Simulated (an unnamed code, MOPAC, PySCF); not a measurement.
Quantity: isomer energy relative to the lowest isomer of its set, in kcal/mol, for 12 gas-phase cases. Each level is set beside frozen-core CCSD(T)/cc-pVTZ (unnamed code) at the same geometry; that level has limits of its own, so these are differences and not errors against nature. The cases were drawn at random from main-group species without core potentials whose T1 diagnostic is under 0.02 (0.04 for open shells) and whose DFT solution showed no instability where it was tested. HF, MP2 and DFT values come from PySCF or the unnamed code, semi-empirical ones (differences of heats of formation) from MOPAC.

```tsv
case	reference level	PBE-D3(BJ)/def2-TZVP
`C/C=C\[SiH3]` against `C/C=C/[SiH3]`	1.56	1.38
`O=c1cc1` against `C=C=C=O`	8.11	8.82
`Bc1ccoc1O` against `Bc1ccc(O)o1`	0.36	2.20
`C[C@@H]1CO1` against `CC(C)=O`	28.7	27.3
`O/C=C/S` (H–O–C–C torsion -180°, C–C–S–H torsion 0°) against `CC(=O)S` (O–C–S–H torsion 0°)	24.9	26.6
`O=CSS` (O–C–S–S torsion 5°, C–S–S–H torsion -85°) against `O=C(S)S` (S–C–S–H torsion 0°, S–C–S–H torsion 180°)	5.38	4.66
`C#C/C=C/C` against `C#C/C=C\C`	0.35	0.42
`Cl[SiH2][SiH2][SiH2]Cl` (Cl–Si–Si–Si torsion 52°, Si–Si–Si–Cl torsion 52°) against `[SiH3][SiH2][SiH](Cl)Cl` (Si–Si–Si–Cl torsion 55°)	1.69	2.22
`O/C=C\S` (H–O–C–C torsion 0°, C–C–S–H torsion -99°) against `CC(=O)S` (O–C–S–H torsion 0°)	17.7	19.0
`B1BOC1` against `BCB=O`	53.8	52.4
`F[SiH]([SiH3])[SiH3]` against `F[SiH2][SiH2][SiH3]` (F–Si–Si–Si torsion 53°)	2.33	1.79
`Bc1cocc1O` against `Bc1ccc(O)o1`	8.60	9.79
```

Problem. How far do PBE and the other levels lie from the reference level over this set, and where does PBE do worst and best?

Solution. 
| level | cases | mean signed difference | mean absolute difference | largest |
|---|---|---|---|---|
| B3LYP-D3(BJ)/def2-TZVP | 4 | +1.57 | 1.57 | +2.26 |
| PBE-D3(BJ)/def2-TZVP | 12 | +0.25 | 0.96 | +1.84 |
| frozen-core MP2/cc-pVTZ | 12 | +0.45 | 0.87 | +3.88 |
| B3LYP/3-21G | 12 | +3.26 | 3.58 | +12.7 |
| B3LYP/6-311+G** | 12 | +1.35 | 1.51 | +2.69 |
| B3LYP/6-31G* | 12 | +1.24 | 1.75 | +6.22 |
| B3LYP/LANL2DZ | 6 | +1.64 | 2.34 | +5.89 |
| BP86/6-31G* | 12 | +1.05 | 2.06 | +6.90 |
| M06-2X/6-31G* | 12 | -0.45 | 1.78 | -6.50 |
| PBE/6-31G* | 12 | +0.81 | 2.13 | +7.18 |
| SVWN5/6-31G* | 12 | -0.39 | 2.50 | -7.24 |
| frozen-core MP2/6-31G* | 12 | +1.71 | 2.38 | +7.92 |
| HF/3-21G | 12 | +2.01 | 3.00 | +9.94 |
| HF/6-31G* | 12 | +1.01 | 2.63 | -6.84 |
| HF/STO-3G | 12 | -2.19 | 4.61 | -15.6 |
| HF/cc-pVTZ | 12 | +0.21 | 1.72 | -5.87 |
| AM1 | 12 | -1.70 | 5.26 | -17.7 |
| PM3 | 12 | -2.74 | 4.68 | -14.9 |
| PM6 | 12 | -0.35 | 3.42 | -8.47 |
| PM7 | 12 | -1.11 | 4.51 | -10.6 |
PBE-D3(BJ)/def2-TZVP lies farthest off for `Bc1ccoc1O` against `Bc1ccc(O)o1` (+1.84 kcal/mol); `O/C=C/S` (H–O–C–C torsion -180°, C–C–S–H torsion 0°) against `CC(=O)S` (O–C–S–H torsion 0°) (+1.69 kcal/mol); `C[C@@H]1CO1` against `CC(C)=O` (-1.41 kcal/mol). It lies closest for `C#C/C=C/C` against `C#C/C=C\C` (+0.07 kcal/mol); `C/C=C\[SiH3]` against `C/C=C/[SiH3]` (-0.19 kcal/mol); `Cl[SiH2][SiH2][SiH2]Cl` (Cl–Si–Si–Si torsion 52°, Si–Si–Si–Cl torsion 52°) against `[SiH3][SiH2][SiH](Cl)Cl` (Si–Si–Si–Cl torsion 55°) (+0.53 kcal/mol).
